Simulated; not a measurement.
**What a trial cell of InPt relaxes into**

Computed with an electronic-structure code, DFT PBE, scalar-relativistic, plane waves, PAW. Cutoff 420 eV, Γ-centred k mesh, Gaussian smearing, no spin polarisation in the final step.

The start puts InPt on the tungsten carbide structure type (P-6m2, No. 187), with In in place of W, Pt in place of C, at a guessed volume.

```xyz
2
Lattice="3.4925 0.0000 0.0000 -1.7463 3.0246 0.0000 0.0000 0.0000 3.4064" Properties=species:S:1:pos:R:3 pbc="T T T"
In    0.0000    0.0000    0.0000
Pt    1.7463    1.0082    1.7032
```

Cell and atoms relax at zero pressure; the relaxation can't lower the symmetry of the start. After a coarse first stage the cell is made exact in the group found at 0.06 Å.

Formation energies are uncorrected and refer to the elements' standard structures at the same level.

Describe the relaxed structure.

It keeps P-6m2 (No. 187), but not the shape of the type it started on. Conventional cell: a = 4.075 Å, c = 2.961 Å. In has 6 Pt at 2.78 Å and 2 In at 2.96 Å; Pt is coordinated by 6 In at 2.78 Å and 2 Pt at 2.96 Å.

```cif
data_structure
_symmetry_space_group_name_H-M 'P-6m2'
_symmetry_Int_Tables_number 187
_cell_length_a 4.0749
_cell_length_b 4.0749
_cell_length_c 2.9614
_cell_angle_alpha 90.000
_cell_angle_beta 90.000
_cell_angle_gamma 120.000
_cell_volume 42.59
loop_
_atom_site_label
_atom_site_type_symbol
_atom_site_symmetry_multiplicity
_atom_site_Wyckoff_symbol
_atom_site_fract_x
_atom_site_fract_y
_atom_site_fract_z
_atom_site_occupancy
In1 In 1 a 0.00000 0.00000 0.00000 1
Pt1 Pt 1 f 0.66667 0.33333 0.50000 1
```

What are its volume, energy, density and gap?

The volume per atom is 21.29 Å³ and the density is 12.08 g/cm³. The energy over the elements is -0.35 eV/atom and the gap on the 18×18×16 mesh is 0 eV (a metal).

The final run used a 18×18×16 mesh on its 2-atom cell and 0.10 eV smearing. For metals, differences of a few meV/atom aren't resolved. Spin–orbit coupling is left out. Symmetry constrained the relaxation, so the result can be a saddle point. The steps took about 3 core-minutes in all.

Hardware for the timed run behind this: one thread of AMD EPYC 7B13 (Zen 3). The host was shared with other jobs. The program was a development build.
